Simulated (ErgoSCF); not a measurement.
# BH3 (SMILES [H]B([H])[H]): HF/aug-pcseg-1 (Cartesian functions)

What is the vertical ionisation energy of BH3 at HF/aug-pcseg-1 (Cartesian functions)? 

Program for the calculation: ErgoSCF 3.8.

4 further runs of the same task are left out: 1 that didn't finish, 3 set aside as unsound or not needed.

## Step 1: The system as given

The species is BH3 (4 atoms), meant as a singlet with charge 0. As SMILES, `[H]B([H])[H]`. Geometry: relaxed at GFN2-xTB.

Bond lengths: B1–H2 1.164 Å, B1–H3 1.165 Å, B1–H4 1.165 Å. Angles: H2–B1–H3 120.0°, H2–B1–H4 120.0°, H3–B1–H4 120.0°.

## Step 2: A single-point energy at HF/aug-pcseg-1 (Cartesian functions)

mol.xyz

```xyz
4

B      0.000060     0.000030    -0.001400
H      1.163870    -0.030320     0.015280
H     -0.555340     1.023410    -0.018650
H     -0.608600    -0.993120     0.004770
```

input.ego

```
# BH3, HF
set_nthreads(1)
molecule "mol.xyz"
use_6_d_functions = 1
scf.output_mulliken_pop = 1
charge = 0
scf.max_number_of_iterations = 150
basis = "aug-pcseg-1"
tmpdir = "."
run "HF"
```

The basis set aug-pcseg-1 is read from a file made from the Basis Set Exchange's data (not shown).

Command:

```bash
$ ergo input.ego
```

What it wrote, shortened:

```text
[...]
INMA  use_6_d_functions := 1
[...]
INSC Energy   1 =         -3.60824704969
[...]
INDE PURIFICATION CONVERGED after 32 iterations
[...]
INDE PURIFICATION CONVERGED after 30 iterations
[...]
INDE PURIFICATION CONVERGED after 26 iterations
[...]
INDE PURIFICATION CONVERGED after 26 iterations
[...]
INDE E(LUMO) - E(HOMO) <=          0.58262610651 =         15.85406409696 eV
[...]
INSC Energy  10 =        -26.38488508249  ( diff     -0.000000000000860 )
[...]
RESC CONVERGED after  10 iterations.
RESC FINAL ENERGY:        -26.38488508249
[...]
INSC SCF: dipole_moment_x [atomic units] =       0.00019769
INSC SCF: dipole_moment_y [atomic units] =       0.00012413
INSC SCF: dipole_moment_z [atomic units] =      -0.00190936
[...]
```

Wall time 2.9 s (1 thread of Arm Neoverse V1, shared host); peak memory 0.26 GiB.

## Step 3: The doublet cation at the same level

input.xyz

```xyz
4
BH3
B      0.000060     0.000030    -0.001400
H      1.163870    -0.030320     0.015280
H     -0.555340     1.023410    -0.018650
H     -0.608600    -0.993120     0.004770
```

ergo.in

```
set_nthreads(1)
molecule "input.xyz"
scf.output_mulliken_pop = 1
use_6_d_functions = 1
basis = "aug-pcseg-1"
tmpdir = "."
spin_polarization = 1
scf.max_number_of_iterations = 150
charge = 1
run "HF"
```

The basis set aug-pcseg-1 is read from a file made from the Basis Set Exchange's data (not shown).

Command:

```bash
$ ergo < ergo.in
```

What it wrote:

```text
[...]
INMA  use_6_d_functions := 1
[...]
INSC Energy   1 =         -3.13451886569
[...]
INDE PURIFICATION CONVERGED after 33 iterations
[...]
INDE PURIFICATION CONVERGED after 71 iterations
[...]
INDE PURIFICATION CONVERGED after 26 iterations
[...]
INDE E(LUMO) - E(HOMO) <=          0.45494538098 =         12.37969454185 eV
[...]
INSC Energy  20 =        -25.92403003859  ( diff     -0.000000000073960 )
[...]
RESC CONVERGED after  20 iterations.
RESC FINAL ENERGY:        -25.92403003859
RESC FINAL <S2> =          0.76329222691
[...]
INSC SCF: dipole_moment_x [atomic units] =      -0.27490794
INSC SCF: dipole_moment_y [atomic units] =      -0.44796080
INSC SCF: dipole_moment_z [atomic units] =      -0.00047573
[...]
```

Run time: 8.4 s. Hardware: 1 thread of Arm Neoverse V1, shared host; peak memory 0.26 GiB.

## Step 4: Results

Level: HF/aug-pcseg-1 (Cartesian functions).

| quantity | value |
| --- | --- |
| singlet BH3: total energy | -26.38489 Eh |
| singlet BH3: dipole moment | 0.00 D |
| doublet cation: total energy | -25.92403 Eh |
| doublet cation: ⟨S²⟩ | 0.763 |
| vertical ionisation energy (to the doublet cation) | 12.541 eV |

**Reading.** The vertical ionisation energy comes to 12.54 eV (1210 kJ/mol). Mulliken charges (singlet BH3) run from -0.09 on H4 to +0.28 on B1; in a basis this large or diffuse they mean little.
